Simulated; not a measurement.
# Band gap of SiC (P6₃mc, No. 186, 12 atoms in the cell) at several levels of theory

No measured value is used here.

```
level (code)                value (eV)
---------------------  ---------------
LDA           1.98 (indirect)
PBE           2.03 (indirect)
Hartree–Fock  9.40 (indirect)
G0W0@PBE+SOC             3.07
```

Computed values are for a static lattice.  G0W0@PBE+SOC: the correction to the complete basis was taken at k points off the band edges. G0W0@PBE+SOC: spin–orbit coupling enters as the shift of the gap found with a semilocal functional. Values are at the measured cell. Cutoffs and k meshes differ between the levels. The program's density-functional and Hartree–Fock values are scalar-relativistic unless marked +SOC, with PAW data made under PBE.

The program is an electronic-structure code.
